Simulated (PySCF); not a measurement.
# NSF3 (thiazyl trifluoride): levels of theory compared

Aim: a comparison of 6 runs (HF/STO-3G, HF/3-21G, B3LYP/6-31G*, B2PLYP/def2-SVPD, wB97M-V/def2-SVPD, SCS-MP2/def2-SVPD) of NSF3 (thiazyl trifluoride). 

Program for the calculation: PySCF 2.14.0.

1 further run of the same task is left out (set aside as unsound or not needed). Runs told in other sessions of the task aren't counted.

## 1. The system as given

The species is NSF3 (5 atoms), meant as a singlet with charge 0. SMILES: `N#S(F)(F)F`. The shape is that of a GFN2-xTB optimisation.

Bond lengths: N1–S2 1.414 Å, S2–F3 1.622 Å, S2–F4 1.623 Å, S2–F5 1.622 Å. Angles: N1–S2–F3 123.3°, N1–S2–F4 123.2°, N1–S2–F5 123.3°, F3–S2–F4 92.8°, F3–S2–F5 92.8°, F4–S2–F5 92.8°.

## 2. The energy at HF/STO-3G (run 1)

Input file job.py:

```python
# N#S(F)(F)F
from pyscf import gto, scf

mol = gto.M(
    atom='''
N     -0.676673    -0.008863     3.072997
S     -0.100722    -0.000605     0.463966
F      2.003412    -1.837267    -0.800904
F     -2.170464    -0.621399    -1.712999
F      0.944447     2.468115    -1.023060
''',
    basis='sto-3g',
    spin=0,
    unit='bohr',
    verbose=3,
    max_memory=1860,
)

hf = scf.RHF(mol)
hf.conv_tol = 1e-10
hf.kernel()
if not hf.converged:
    hf = hf.newton().run(hf.mo_coeff, hf.mo_occ)

etot = hf.e_tot
print('E(%s) = %.9f' % ('HF', etot))
```

The run is started by

```console
$ OMP_NUM_THREADS=1 python job.py
```

What it wrote:

```text
<dir> SyntaxWarning: invalid escape sequence '\W'
  S = {(paw_set(r)[0], bool(re.search(r"spin_orbit\W+true|paw_fr", str((r.get("files") or {}).get("input") or "")) or re.search("(?i)spin.orbit\W+(value\W+)?(true|yes)|value\W+spin-orbit", json.dumps(r.get("inputs"), default=str)))) for r in records}
converged SCF energy = -740.540313821131
E(HF) = -740.540313821
```

Run time: 0.83 s. Hardware: 1 thread of AMD EPYC 7R43 (Zen 3), shared host; peak memory 0.098 GiB.

## 3. A single-point energy at HF/3-21G (run 2)

Input file mol.xyz:

```xyz
5

N     -0.358080    -0.004690     1.626160
S     -0.053300    -0.000320     0.245520
F      1.060160    -0.972240    -0.423820
F     -1.148560    -0.328830    -0.906480
F      0.499780     1.306070    -0.541380
```

Input file calc.py:

```python
from pyscf import gto, scf

mol = gto.Mole()
mol.atom = 'mol.xyz'
mol.max_memory = 1860
mol.verbose = 3
mol.basis = '3-21g'
mol.build()

mf = scf.RHF(mol)
mf.conv_tol = 1e-10
mf.kernel()
if not mf.converged:
    mf = mf.newton().run(mf.mo_coeff, mf.mo_occ)

e_final = mf.e_tot
print('E = %.10f Eh' % e_final)
```

The run is started by

```console
$ OMP_NUM_THREADS=1 python calc.py
```

What it wrote:

```text
<dir> SyntaxWarning: invalid escape sequence '\W'
  S = {(paw_set(r)[0], bool(re.search(r"spin_orbit\W+true|paw_fr", str((r.get("files") or {}).get("input") or "")) or re.search("(?i)spin.orbit\W+(value\W+)?(true|yes)|value\W+spin-orbit", json.dumps(r.get("inputs"), default=str)))) for r in records}
converged SCF energy = -746.058868342244
E = -746.0588683422 Eh
```

Wall time 0.85 s (1 thread of AMD EPYC 7R43 (Zen 3), shared host); peak memory 0.1 GiB.

Runs 3 to 5 aren't shown in full; the table further down has their settings and results.

## 4. A single-point energy at SCS-MP2/def2-SVPD (run 6)

Input file input.xyz:

```xyz
5
F3NS
N     -0.358080    -0.004690     1.626160
S     -0.053300    -0.000320     0.245520
F      1.060160    -0.972240    -0.423820
F     -1.148560    -0.328830    -0.906480
F      0.499780     1.306070    -0.541380
```

Input file calc.py:

```python
from pyscf import gto, scf, mp

system = gto.Mole()
system.atom = 'input.xyz'
system.verbose = 3
system.spin = 0
system.max_memory = 1860
system.basis = 'def2-svpd'
system.charge = 0
system.build()

mf = scf.RHF(system)
mf.conv_tol = 1e-10
mf.kernel()
if not mf.converged:
    mf = mf.newton().run(mf.mo_coeff, mf.mo_occ)

pt = mp.MP2(mf, frozen=9).run()
e_tot = mf.e_tot + 1.2 * pt.e_corr_os + pt.e_corr_ss / 3
print(f'total energy: {e_tot:.8f} hartree')
```

The run is started by

```console
$ OMP_NUM_THREADS=1 python calc.py
```

What it wrote:

```text
<dir> SyntaxWarning: invalid escape sequence '\W'
  S = {(paw_set(r)[0], bool(re.search(r"spin_orbit\W+true|paw_fr", str((r.get("files") or {}).get("input") or "")) or re.search("(?i)spin.orbit\W+(value\W+)?(true|yes)|value\W+spin-orbit", json.dumps(r.get("inputs"), default=str)))) for r in records}
converged SCF energy = -749.692855949002
E(RMP2) = -750.640341774145  E_corr = -0.94748582514242
E(SCS-RMP2) = -750.599257457794  E_corr = -0.906401508791451
total energy: -750.59925746 hartree
```

Wall time 4.5 s (1 thread of AMD EPYC 7R43 (Zen 3), shared host); peak memory 0.38 GiB.

## 5. The series

| run | level | integration grid | frozen core orbitals | energy (Eh) | dipole moment (D) of the reference | HOMO energy (eV) | LUMO energy (eV) | wall time |
| --- | --- | --- | --- | --- | --- | --- | --- | --- |
| 1 | HF/STO-3G | – | – | -740.540314 | 1.99 | -7.74 | 7.76 | 0.83 s |
| 2 | HF/3-21G | – | – | -746.058868 | 0.87 | -13.12 | 1.73 | 0.85 s |
| 3 | B3LYP/6-31G* (spherical functions) | 5 | – | -752.297707 | 1.31 | -9.56 | -2.57 | 10 s |
| 4 | B2PLYP/def2-SVPD | 5 | 9 | -751.554611 | 1.20 | -11.63 | -1.34 | 17 s |
| 5 | wB97M-V/def2-SVPD | 5 | – | -751.841720 | 1.20 | -12.66 | -0.75 | 98 s |
| 6 | SCS-MP2/def2-SVPD | – | 9 | -750.599257 | 1.36 | -13.74 | 1.17 | 4.5 s |

## 6. Outcome

| quantity | value |
| --- | --- |
| run 6: total energy | -750.59926 Eh |
| run 6: dipole moment (Hartree–Fock density) | 1.36 D |
| run 6: HOMO energy (Hartree–Fock orbitals) | -13.74 eV |
| run 6: LUMO energy (Hartree–Fock orbitals) | 1.17 eV |
| run 6: HOMO–LUMO gap (Hartree–Fock orbitals) | 14.92 eV |
| run 6: correlation energy (9 core orbitals frozen) | -906.4 mEh |

In words: Over runs 1, 2, 3, 4, 5 the dipole moment (its size) runs from 0.87 D (HF/3-21G) to 1.99 D (HF/STO-3G). Over runs 1, 2, 3, 4, 5 the HOMO–LUMO gap runs from 6.99 eV (B3LYP/6-31G*) to 15.50 eV (HF/STO-3G). The two ends differ in method and basis. Totals of different functionals can't be ranked against each other. In run 1 the basis is minimal, so the values are rough. All runs together took 2.2 min, the longest 98 s.
